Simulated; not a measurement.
Input file:

```yaml
crystal:
  periodic: [false, false, false]
  atoms:
    - {symbol: P, position_ang: [0.000000, 0.000000, 0.000000]}
    - {symbol: P, position_ang: [0.000000, 0.000000, 6.631000]}
basis:
  gaussian: {orbitals: 6-31G}
total_charge: 1
magnetization: {spin_polarized: false, initial_magnetization: 1}
correlation: {method: ccsdt_q, electrons: outside_noble_gas}
```

```sh
$ dft run in.yaml --threads 1 --pin off --events-out ev --progress --plain --max-ram 2393MiB
```

Output:

```
460 factors; integrals over basis functions are off by at most 2.8e-8 eV
mean field evaluation 1: about -18526.1847 eV, gradient 4.7e0 eV
mean field evaluation 2: about -18526.1850 eV, gradient 4.7e0 eV
mean field evaluation 4: about -18526.2981 eV, gradient 1.7e-1 eV
mean field evaluation 8: about -18526.2975 eV, gradient 1.0e-4 eV
mean field evaluation 16: about -18526.3929 eV, gradient 6.2e-1 eV
mean field evaluation 32: about -18526.6439 eV, gradient 1.0e-2 eV
mean field evaluation 64: about -18526.2975 eV, gradient 3.8e-6 eV
mean field evaluation 96: about -18526.2024 eV, gradient 5.9e-6 eV
mean field evaluation 128: about -18526.6453 eV, gradient 3.5e-4 eV
mean field evaluation 160: about -18526.6443 eV, gradient 2.3e-3 eV
...
mean field -18526.64534518 eV, -680.8416586241 hartree, gradient 1.3e-6 eV, S^2 0.750000; 45 other end points of the search recorded, 0 dependent functions left out
...
determinant -18526.64534518 eV, -680.8416586241 hartree, with singles and doubles -18528.46427905 eV, -680.9085032110 hartree
determinant -18526.64385230 eV, -680.8416037619 hartree, with singles and doubles -18528.46276114 eV, -680.9084474288 hartree
determinant -18526.62310945 eV, -680.8408414761 hartree, with singles and doubles -18528.49700638 eV, -680.9097059181 hartree
determinant -18526.62161491 eV, -680.8407865526 hartree, with singles and doubles -18528.49551314 eV, -680.9096510426 hartree
determinant -18526.60338432 eV, -680.8401165910 hartree, with singles and doubles -18528.79366126 eV, -680.9206077839 hartree
determinant -18526.57610782 eV, -680.8391141982 hartree, with singles and doubles -18528.14198998 eV, -680.8966593060 hartree
determinant -18526.55984294 eV, -680.8385164749 hartree, with singles and doubles -18528.48416523 eV, -680.9092340144 hartree
determinant -18526.55694544 eV, -680.8384099937 hartree, with singles and doubles -18528.47451287 eV, -680.9088792968 hartree
determinant -18526.55670552 eV, -680.8384011766 hartree, with singles and doubles -18528.73890218 eV, -680.9185954248 hartree
determinant -18526.50134330 eV, -680.8363666528 hartree, with singles and doubles -18528.41885817 eV, -680.9068340243 hartree
determinant -18526.49970147 eV, -680.8363063167 hartree, with singles and doubles -18528.69454271 eV, -680.9169652445 hartree
determinant -18526.29754538 eV, -680.8288772172 hartree, with singles and doubles -18528.45262604 eV, -680.9080749707 hartree
determinant -18526.29544250 eV, -680.8287999378 hartree, with singles and doubles -18528.45048707 eV, -680.9079963649 hartree
determinant -18526.27476823 eV, -680.8280401724 hartree, with singles and doubles -18528.43105950 eV, -680.9072824150 hartree
determinant -18526.24597785 eV, -680.8269821454 hartree, with singles and doubles -18528.40132015 eV, -680.9061895140 hartree
determinant -18526.20242019 eV, -680.8253814310 hartree, with singles and doubles -18528.35253258 eV, -680.9043966040 hartree
determinant -18526.20024114 eV, -680.8253013525 hartree, with singles and doubles -18528.35029940 eV, -680.9043145359 hartree
determinant -18523.28299678 eV, -680.7180945993 hartree, with singles and doubles -18529.13260216 eV, -680.9330636324 hartree
determinant -18523.27866422 eV, -680.7179353808 hartree, with singles and doubles -18529.12927225 eV, -680.9329412604 hartree
determinant -18523.25561327 eV, -680.7170882740 hartree, with singles and doubles -18529.20074260 eV, -680.9355677471 hartree
determinant -18523.24897376 eV, -680.7168442765 hartree, with singles and doubles -18529.19797715 eV, -680.9354661187 hartree
determinant -18523.22441131 eV, -680.7159416231 hartree, with singles and doubles -18529.16900554 eV, -680.9344014317 hartree
determinant -18523.22182297 eV, -680.7158465036 hartree, with singles and doubles -18529.16731962 eV, -680.9343394753 hartree
determinant -18523.22007286 eV, -680.7157821883 hartree, with singles and doubles -18529.10520918 eV, -680.9320569587 hartree
determinant -18523.21980879 eV, -680.7157724836 hartree, with singles and doubles -18529.10348054 eV, -680.9319934324 hartree
determinant -18526.60338432 eV, -680.8401165910 hartree, with no singles and doubles
determinant -18526.55670552 eV, -680.8384011766 hartree, with no singles and doubles
determinant -18526.49970147 eV, -680.8363063167 hartree, with no singles and doubles
determinant -18523.28299678 eV, -680.7180945993 hartree, with singles and doubles -18529.86925571 eV, -680.9601351509 hartree
determinant -18523.27866422 eV, -680.7179353808 hartree, with singles and doubles -18529.86813043 eV, -680.9600937975 hartree
determinant -18523.25561327 eV, -680.7170882740 hartree, with singles and doubles -18529.94001079 eV, -680.9627353523 hartree
determinant -18523.24897376 eV, -680.7168442765 hartree, with singles and doubles -18529.94097702 eV, -680.9627708605 hartree
determinant -18523.22441131 eV, -680.7159416231 hartree, with singles and doubles -18529.92376340 eV, -680.9621382714 hartree
determinant -18523.22182297 eV, -680.7158465036 hartree, with singles and doubles -18529.92420056 eV, -680.9621543368 hartree
determinant -18523.22007286 eV, -680.7157821883 hartree, with singles and doubles -18529.87993361 eV, -680.9605275565 hartree
determinant -18523.21980879 eV, -680.7157724836 hartree, with singles and doubles -18529.87840512 eV, -680.9604713855 hartree
...
unrestricted determinant -18531.20365124 eV, -681.0091732822 hartree, S^2 2.7505
10 core orbitals not correlated: weight in the atoms' cores, before any rotation towards them, 1.000 or more for the frozen orbitals, at most 0.000 for the correlated occupied ones
reference -18523.24897376 eV, -680.7168442765 hartree; 5, 4 occupied and 11, 12 virtual orbitals, 460 factors
second order -13.32241943 eV of doubles, -0.04810367 eV of singles
...
the amplitudes didn't converge, or were refused; trying again from the screening CCSD amplitudes
...
cycle 290  -7.07074578 eV  change   -3.7e-6 eV  update   6.9e-5
cycle 291  -7.07072122 eV  change    2.5e-5 eV  update   6.9e-5
cycle 292  -7.07074465 eV  change   -2.3e-5 eV  update   6.7e-5
cycle 293  -7.07066648 eV  change    7.8e-5 eV  update   6.9e-5
cycle 294  -7.07064534 eV  change    2.1e-5 eV  update   6.5e-5
cycle 295  -7.07062260 eV  change    2.3e-5 eV  update   6.3e-5
cycle 296  -7.07056013 eV  change    6.2e-5 eV  update   6.1e-5
cycle 297  -7.07056154 eV  change   -1.4e-6 eV  update   5.7e-5
cycle 298  -7.07057618 eV  change   -1.5e-5 eV  update   5.8e-5
cycle 299  -7.07060058 eV  change   -2.4e-5 eV  update   5.8e-5
Error: not converged in 300 cycles: update norm 1.114e-4, energy change 7.744e-5 eV, smallest ratio of the change in the update to the step in singles and doubles: 2.3e-3
```

The run gave no result to rely on (not converged).

Ran on 1 thread of Arm Neoverse V1, shared host: 46 s wall, 0.16 GiB peak host memory.
